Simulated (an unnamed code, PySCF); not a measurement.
System: C2HCl4 (charge 0, doublet). It need not be the lowest isomer of its formula. 
Coordinates optimised at B3LYP-D3(BJ)/def2-TZVP (unnamed code):
```
C
C 1 1.4712
H 2 1.0775 1 120.26
Cl 2 1.6895 3 117.72 1 168.49
Cl 1 1.7872 2 108.14 3 -18.32
Cl 1 1.7946 2 112.00 3 -139.08
Cl 1 1.8211 2 110.75 3 100.54
```
Charge 0, spin multiplicity 2.


Property: enthalpy of formation at 298 K (from the atomisation energy, B3LYP-D3(BJ)/def2-TZVP harmonic zero-point and thermal terms from the unnamed code, and the atoms' enthalpies of formation in the G2/97 table; no spin-orbit terms, and no core term in the frozen-core levels), in kcal/mol. Cores are frozen in the correlated levels unless marked. Open shells are spin-unrestricted. Spin-orbit coupling is left out. No relativistic terms. The coupled-cluster limit lacks core correlation, which all-electron functionals hold. CBS marks a two-point X^-3 extrapolation of the correlation energy; Hartree-Fock from the larger set. The bracket is a focal-point correction in the basis named.

| level | program | enthalpy of formation at 298 K (kcal/mol) |
|---|---|---|
| HF/6-31G* | unnamed code | 196.7 |
| BLYP-D3(BJ)/def2-TZVPD | unnamed code + dftd3 | 8.3 |
| PBE0-D4/def2-TZVP | unnamed code + dftd4 | -8.0 |
| PBE0/def2-QZVPP | unnamed code | -2.0 |
| TPSSh-D3(BJ)/def2-TZVPD | PySCF + dftd3 | 3.7 |
| HSE06-D3(BJ)/def2-TZVPD | unnamed code + dftd3 | -8.1 |
| CAM-B3LYP/def2-TZVPD | unnamed code | 20.4 |
| B2GP-PLYP-D3(BJ)/def2-TZVPD | unnamed code + dftd3 | 14.5 |
| B2PLYP-D4/def2-TZVPD | unnamed code + dftd4 | 15.1 |
| SCS-MP2/6-31G | unnamed code | 150.0 |
| SCS-MP2/6-31G* | unnamed code | 59.6 |
| CCSD/cc-pV(D+d)Z | unnamed code | 74.6 |
| CCSD(T)/cc-pV(D+d)Z | unnamed code | 62.1 |
| CCSD(T)/cc-pV(T+d)Z | unnamed code | 31.2 |
| RI-MP2/CBS(cc-pV(T+d)Z,cc-pV(Q+d)Z)+[CCSD(T)-MP2]/cc-pV(T+d)Z | unnamed code | 9.2 |
